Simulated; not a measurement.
Input for the program: U-CCSD(T)/cc-pVTZ on CH2 (SMILES [CH2]), 2S+1 = 3.

Input:
```yaml
crystal:
  periodic: [false, false, false]
  atoms:
    - {symbol: C, position_ang: [-0.00039237, 0.11210898, -0.00000000]}
    - {symbol: H, position_ang: [-0.98967085, -0.31725182, 0.00000000]}
    - {symbol: H, position_ang: [0.99186726, -0.31031669, 0.00000000]}
basis:
  gaussian:
    orbitals: cc-pVTZ
magnetization: {spin_polarized: true, initial_magnetization: 2}
correlation: {method: ccsd_t, electrons: outside_noble_gas}
accuracy: high
phonons: {}
scf: {omitted_lower_state_checks: [cluster_reference]}
```

It printed:

```
WARN dft: RAYON_NUM_THREADS=2 ignored (pool sized by the plan → 2); use --threads N
Functional definition: HF
these checks for a lower state are left out or cut short: cluster_reference
integrals: 0.09 GiB planned
933 factors; integrals over basis functions are off by at most 1.6e-9 eV
mean field: 0.11 GiB planned
mean field evaluation 1: about -1058.8681 eV, gradient 9.1e0 eV
mean field evaluation 2: about -1058.8685 eV, gradient 9.1e0 eV
mean field evaluation 4: about -1059.5308 eV, gradient 1.1e0 eV
mean field evaluation 8: about -1059.5490 eV, gradient 3.2e-3 eV
mean field -1059.54899703 eV, -38.9377074529 hartree, gradient 2.4e-8 eV, S^2 2.016278; 0 other end points of the search recorded, 0 dependent functions left out
1 core orbitals not correlated
reference -1059.54899703 eV, -38.9377074529 hartree; 4, 2 occupied and 53, 55 virtual orbitals, 933 factors
densities: 0.38 GiB planned
second order -3.20359394 eV of doubles, -0.00000000 eV of singles
coupled cluster: 0.32 GiB planned
cycle   1  -3.58217326 eV  change   -3.8e-1 eV  update   3.8e-2
cycle   2  -3.70927137 eV  change   -1.3e-1 eV  update   1.5e-2
cycle   3  -3.72049843 eV  change   -1.1e-2 eV  update   5.2e-3
cycle   4  -3.72094566 eV  change   -4.5e-4 eV  update   1.6e-3
cycle   5  -3.72116827 eV  change   -2.2e-4 eV  update   5.0e-4
cycle   6  -3.72127088 eV  change   -1.0e-4 eV  update   1.7e-4
cycle   7  -3.72128853 eV  change   -1.8e-5 eV  update   5.8e-5
cycle   8  -3.72128538 eV  change    3.1e-6 eV  update   1.7e-5
cycle   9  -3.72128367 eV  change    1.7e-6 eV  update   5.0e-6
cycle  10  -3.72128499 eV  change   -1.3e-6 eV  update   1.3e-6
cycle  11  -3.72128476 eV  change    2.3e-7 eV  update   3.8e-7
cycle  12  -3.72128482 eV  change   -5.9e-8 eV  update   1.1e-7
cycle  13  -3.72128483 eV  change   -1.1e-8 eV  update   3.9e-8
cycle  14  -3.72128484 eV  change   -1.3e-8 eV  update   1.6e-8
cycle  15  -3.72128485 eV  change   -7.7e-9 eV  update   9.1e-9
cycle  16  -3.72128472 eV  change    1.3e-7 eV  update   4.4e-8
cycle  17  -3.72128470 eV  change    2.0e-8 eV  update   1.2e-8
cycle  18  -3.72128469 eV  change    3.0e-9 eV  update   3.0e-9
cycle  19  -3.72128469 eV  change   8.9e-11 eV  update  8.7e-10
cycle  20  -3.72128469 eV  change   1.3e-11 eV  update  3.0e-10
perturbative correction -0.09229605 eV, -0.0033918173 hartree
the calculation of the forces begins
these checks for a lower state are left out or cut short: starts, cluster_reference, orbital_swaps, neighbouring_geometries, increment
integrals: 0.09 GiB planned
933 factors; integrals over basis functions are off by at most 1.6e-9 eV
mean field: 0.11 GiB planned
mean field evaluation 16: about -1059.5486 eV, gradient 8.7e-2 eV
mean field -1059.54908296 eV, -38.9377106105 hartree, gradient 3.4e-8 eV, S^2 2.016305; 0 other end points of the search recorded, 0 dependent functions left out
1 core orbitals not correlated
reference -1059.54908296 eV, -38.9377106105 hartree; 4, 2 occupied and 53, 55 virtual orbitals, 933 factors
densities: 0.38 GiB planned
second order -3.20354289 eV of doubles, -0.00000000 eV of singles
coupled cluster: 0.32 GiB planned
cycle   1  -3.58211634 eV  change   -3.8e-1 eV  update   3.8e-2
cycle   2  -3.70915612 eV  change   -1.3e-1 eV  update   1.5e-2
cycle   3  -3.72037299 eV  change   -1.1e-2 eV  update   5.2e-3
cycle   4  -3.72081948 eV  change   -4.5e-4 eV  update   1.6e-3
cycle   5  -3.72104169 eV  change   -2.2e-4 eV  update   5.0e-4
cycle   6  -3.72114434 eV  change   -1.0e-4 eV  update   1.7e-4
cycle   7  -3.72116208 eV  change   -1.8e-5 eV  update   5.8e-5
cycle   8  -3.72115878 eV  change    3.3e-6 eV  update   1.7e-5
cycle   9  -3.72115712 eV  change    1.7e-6 eV  update   4.9e-6
cycle  10  -3.72115830 eV  change   -1.2e-6 eV  update   1.3e-6
cycle  11  -3.72115813 eV  change    1.7e-7 eV  update   3.7e-7
cycle  12  -3.72115821 eV  change   -7.5e-8 eV  update   1.1e-7
cycle  13  -3.72115819 eV  change    1.4e-8 eV  update   3.8e-8
cycle  14  -3.72115822 eV  change   -2.7e-8 eV  update   1.7e-8
cycle  15  -3.72115822 eV  change   -3.4e-9 eV  update   9.8e-9
cycle  16  -3.72115807 eV  change    1.5e-7 eV  update   4.3e-8
cycle  17  -3.72115805 eV  change    2.2e-8 eV  update   1.2e-8
cycle  18  -3.72115805 eV  change    3.9e-9 eV  update   2.9e-9
cycle  19  -3.72115804 eV  change   7.5e-11 eV  update  9.1e-10
cycle  20  -3.72115805 eV  change  -1.1e-10 eV  update  3.1e-10
perturbative correction -0.09225496 eV, -0.0033903071 hartree
the calculation of the forces begins
these checks for a lower state are left out or cut sh
[...]
2053930 eV  change    1.4e-7 eV  update   3.7e-7
cycle  12  -3.72053929 eV  change    1.2e-8 eV  update   1.1e-7
cycle  13  -3.72053928 eV  change    1.1e-8 eV  update   3.9e-8
cycle  14  -3.72053929 eV  change   -1.6e-8 eV  update   1.6e-8
cycle  15  -3.72053931 eV  change   -1.5e-8 eV  update   9.3e-9
cycle  16  -3.72053931 eV  change   4.3e-10 eV  update   4.0e-8
cycle  17  -3.72053931 eV  change   -5.2e-9 eV  update   1.2e-8
cycle  18  -3.72053931 eV  change   -3.1e-9 eV  update   3.3e-9
cycle  19  -3.72053932 eV  change  -3.4e-10 eV  update   1.0e-9
cycle  20  -3.72053932 eV  change   3.5e-11 eV  update  3.2e-10
perturbative correction -0.09218844 eV, -0.0033878628 hartree
the calculation of the forces begins
these checks for a lower state are left out or cut short: starts, cluster_reference, orbital_swaps, neighbouring_geometries, increment
integrals: 0.09 GiB planned
933 factors; integrals over basis functions are off by at most 1.6e-9 eV
mean field: 0.11 GiB planned
mean field -1059.54804313 eV, -38.9376723974 hartree, gradient 3.4e-8 eV, S^2 2.016333; 0 other end points of the search recorded, 0 dependent functions left out
1 core orbitals not correlated
reference -1059.54804313 eV, -38.9376723974 hartree; 4, 2 occupied and 53, 55 virtual orbitals, 933 factors
densities: 0.38 GiB planned
second order -3.20399847 eV of doubles, -0.00000000 eV of singles
coupled cluster: 0.32 GiB planned
cycle   1  -3.58266918 eV  change   -3.8e-1 eV  update   3.8e-2
cycle   2  -3.70997080 eV  change   -1.3e-1 eV  update   1.5e-2
cycle   3  -3.72124044 eV  change   -1.1e-2 eV  update   5.2e-3
cycle   4  -3.72169228 eV  change   -4.5e-4 eV  update   1.6e-3
cycle   5  -3.72191699 eV  change   -2.2e-4 eV  update   5.0e-4
cycle   6  -3.72201962 eV  change   -1.0e-4 eV  update   1.7e-4
cycle   7  -3.72203764 eV  change   -1.8e-5 eV  update   5.8e-5
cycle   8  -3.72203453 eV  change    3.1e-6 eV  update   1.8e-5
cycle   9  -3.72203289 eV  change    1.6e-6 eV  update   5.0e-6
cycle  10  -3.72203393 eV  change   -1.0e-6 eV  update   1.3e-6
cycle  11  -3.72203390 eV  change    3.5e-8 eV  update   3.8e-7
cycle  12  -3.72203388 eV  change    1.9e-8 eV  update   1.1e-7
cycle  13  -3.72203387 eV  change    7.9e-9 eV  update   3.9e-8
cycle  14  -3.72203388 eV  change   -1.2e-8 eV  update   1.6e-8
cycle  15  -3.72203389 eV  change   -7.1e-9 eV  update   9.6e-9
cycle  16  -3.72203386 eV  change    2.2e-8 eV  update   4.1e-8
cycle  17  -3.72203386 eV  change    8.3e-9 eV  update   1.1e-8
cycle  18  -3.72203385 eV  change    3.7e-9 eV  update   2.8e-9
cycle  19  -3.72203385 eV  change   4.8e-10 eV  update  8.7e-10
cycle  20  -3.72203385 eV  change  -3.5e-11 eV  update  2.9e-10
perturbative correction -0.09240403 eV, -0.0033957854 hartree
the calculation of the forces begins
these checks for a lower state are left out or cut short: starts, cluster_reference, orbital_swaps, neighbouring_geometries, increment
integrals: 0.09 GiB planned
933 factors; integrals over basis functions are off by at most 1.6e-9 eV
mean field: 0.11 GiB planned
mean field -1059.54909147 eV, -38.9377109232 hartree, gradient 6.7e-9 eV, S^2 2.016294; 0 other end points of the search recorded, 0 dependent functions left out
1 core orbitals not correlated
reference -1059.54909147 eV, -38.9377109232 hartree; 4, 2 occupied and 53, 55 virtual orbitals, 933 factors
densities: 0.38 GiB planned
second order -3.20356162 eV of doubles, -0.00000000 eV of singles
coupled cluster: 0.32 GiB planned
cycle   1  -3.58213701 eV  change   -3.8e-1 eV  update   3.8e-2
cycle   2  -3.70919831 eV  change   -1.3e-1 eV  update   1.5e-2
cycle   3  -3.72041935 eV  change   -1.1e-2 eV  update   5.2e-3
cycle   4  -3.72086576 eV  change   -4.5e-4 eV  update   1.6e-3
cycle   5  -3.72108826 eV  change   -2.2e-4 eV  update   5.0e-4
cycle   6  -3.72119095 eV  change   -1.0e-4 eV  update   1.7e-4
cycle   7  -3.72120854 eV  change   -1.8e-5 eV  update   5.8e-5
cycle   8  -3.72120532 eV  change    3.2e-6 eV  update   1.7e-5
cycle   9  -3.72120372 eV  change    1.6e-6 eV  update   4.9e-6
cycle  10  -3.72120504 eV  change   -1.3e-6 eV  update   1.3e-6
cycle  11  -3.72120479 eV  change    2.5e-7 eV  update   3.7e-7
cycle  12  -3.72120481 eV  change   -1.5e-8 eV  update   1.1e-7
cycle  13  -3.72120481 eV  change   -2.9e-9 eV  update   3.9e-8
cycle  14  -3.72120482 eV  change   -6.1e-9 eV  update   1.5e-8
cycle  15  -3.72120483 eV  change   -1.7e-8 eV  update   1.0e-8
cycle  16  -3.72120475 eV  change    8.5e-8 eV  update   4.1e-8
cycle  17  -3.72120474 eV  change    5.5e-9 eV  update   1.1e-8
cycle  18  -3.72120474 eV  change   -2.9e-9 eV  update   2.7e-9
cycle  19  -3.72120475 eV  change   -1.2e-9 eV  update  9.0e-10
cycle  20  -3.72120475 eV  change  -2.5e-10 eV  update  3.1e-10
perturbative correction -0.09227058 eV, -0.0033908812 hartree
the calculation of the forces begins
mean field evaluation 64: about -1059.5491 eV, gradient 6.7e-9 eV
these checks for a lower state are left out or cut short: starts, cluster_reference, orbital_swaps, neighbouring_geometries, increment
integrals: 0.09 GiB planned
933 factors; integrals over basis functions are off by at most 1.6e-9 eV
mean field: 0.11 GiB planned
mean field -1059.54887812 eV, -38.9377030828 hartree, gradient 1.8e-8 eV, S^2 2.016261; 0 other end points of the search recorded, 0 dependent functions left out
1 core orbitals not correlated
reference -1059.54887812 eV, -38.9377030828 hartree; 4, 2 occupied and 53, 55 virtual orbitals, 933 factors
densities: 0.38 GiB planned
second order -3.20362764 eV of doubles, -0.00000000 eV of singles
coupled cluster: 0.32 GiB planned
cycle   1  -3.58221126 eV  change   -3.8e-1 eV  update   3.8e-2
cycle   2  -3.70934643 eV  change   -1.3e-1 eV  update   1.5e-2
cycle   3  -3.72057991 eV  change   -1.1e-2 eV  update   5.2e-3
cycle   4  -3.72102790 eV  change   -4.5e-4 eV  update   1.6e-3
cycle   5  -3.72125061 eV  change   -2.2e-4 eV  update   5.0e-4
cycle   6  -3.72135302 eV  change   -1.0e-4 eV  update   1.7e-4
cycle   7  -3.72137088 eV  change   -1.8e-5 eV  update   5.8e-5
cycle   8  -3.72136776 eV  change    3.1e-6 eV  update   1.7e-5
cycle   9  -3.72136607 eV  change    1.7e-6 eV  update   5.0e-6
cycle  10  -3.72136728 eV  change   -1.2e-6 eV  update   1.3e-6
cycle  11  -3.72136703 eV  change    2.4e-7 eV  update   3.8e-7
cycle  12  -3.72136707 eV  change   -3.3e-8 eV  update   1.1e-7
cycle  13  -3.72136710 eV  change   -3.4e-8 eV  update   3.9e-8
cycle  14  -3.72136710 eV  change   -4.2e-9 eV  update   1.6e-8
cycle  15  -3.72136711 eV  change  -7.1e-10 eV  update   9.0e-9
cycle  16  -3.72136708 eV  change    2.8e-8 eV  update   4.3e-8
cycle  17  -3.72136708 eV  change    1.4e-9 eV  update   1.1e-8
cycle  18  -3.72136708 eV  change   -2.2e-9 eV  update   2.8e-9
cycle  19  -3.72136708 eV  change  -8.7e-10 eV  update  8.8e-10
cycle  20  -3.72136708 eV  change  -4.6e-11 eV  update  3.1e-10
perturbative correction -0.09232184 eV, -0.0033927650 hartree
the calculation of the forces begins
Total energy: -1063.36257778 eV, -39.0778539603 hartree
Atom 0 at    -0.000392     0.112109     0.000000 Å, force    -0.000001     0.000200     0.000000 eV/Å
Atom 1 at    -0.989671    -0.317252     0.000000 Å, force    -0.000251    -0.000101     0.000000 eV/Å
Atom 2 at     0.991867    -0.310317     0.000000 Å, force     0.000252    -0.000099    -0.000000 eV/Å
Dipole moment:     0.000447    -0.127690     0.000000 e Å
Vibrations: 1105.06 3139.38 3365.44 cm⁻¹, zero-point energy 0.471752 eV
Checks for a lower state left out: cluster_reference
```

Self-consistency was reached.

Cost: very roughly 2.4 core-minutes.
